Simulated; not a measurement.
## AlC, sextet in cc-pVTZ: errors against UCCSDT(Q)

Geometry: that of the AlC, quartet, kept fixed. The quartet lies 3.5 eV lower here.

```xyz
2

Al    0.0000    0.0000    0.0000
C     0.0000    0.0000    1.9668
```

Basis cc-pVTZ. Only valence electrons are correlated (noble-gas cores frozen), which leaves 7 electrons in 58 orbitals. Prefix R: restricted or restricted open-shell reference; prefix U: unrestricted. Active spaces: valence = (7e, 8o) chosen from the atoms' valence shells.

Full CI isn't at hand for all of this; UCCSDT(Q) serves as the reference, and is uncertain by about the last step of the cluster series. The frozen core follows each run's orbitals, which can shift R against U totals by a few meV.

For open shells CISD is restricted-active-space CI with the open shells as a complete middle space.

- UHF ⟨S²⟩: 8.756
- T1 diagnostic (RCCSD): 0.0258
- largest doubles amplitude (RCCSD): 0.033
- T1 diagnostic (UCCSD): 0.0255

| level | E − E(UCCSDT(Q)) (kJ/mol) | share of correlation (%) | wall time |
| --- | --- | --- | --- |
| RHF | 326.6 | 0.00 | – |
| UHF | 321.0 | 1.72 | – |
| RMP2 | 67.3 | 79.38 | – |
| UMP2 | 67.2 | 79.42 | – |
| CISD | 17.3 | 94.71 | 5.5 s |
| RCCSD | 15.2 | 95.34 | – |
| UCCSD | 14.8 | 95.48 | – |
| RCCSD(T) | 3.2 | 99.01 | 2 s |
| UCCSD(T) | 2.9 | 99.11 | 1.8 s |
| BCCD(T) | 3.1 | 99.05 | 2.4 s |
| RCCSDT | 0.8 | 99.75 | – |
| UCCSDT | 0.5 | 99.85 | – |
| RCCSDT(Q) | 0.4 | 99.89 | 31 s |
| CASSCF (valence space) | 257.9 | 21.04 | – |
| NEVPT2 (valence space) | 61.7 | 81.10 | 1.5 s |
| MRCISD (valence space) | 16.6 | 94.92 | – |
| MRCISD+Q (valence space) | 4.2 | 98.72 | 3.2 s |

The correlation energy at UCCSDT(Q), counted from RHF, is -3.385 eV. That run took 29 s on 1 thread of Arm Neoverse V1, shared host.

Times hold each run's SCF and search for its determinant on a shared host, so for small cases they say little of a method's own cost; they ran on 1 thread of Arm Neoverse V1.

Natural occupations of CASSCF (valence space) about the gap: 1.972 1.005 1.001 0.999 0.996 0.992 0.018 0.017; effectively unpaired electrons, Σ n²(2−n)², 5.01.
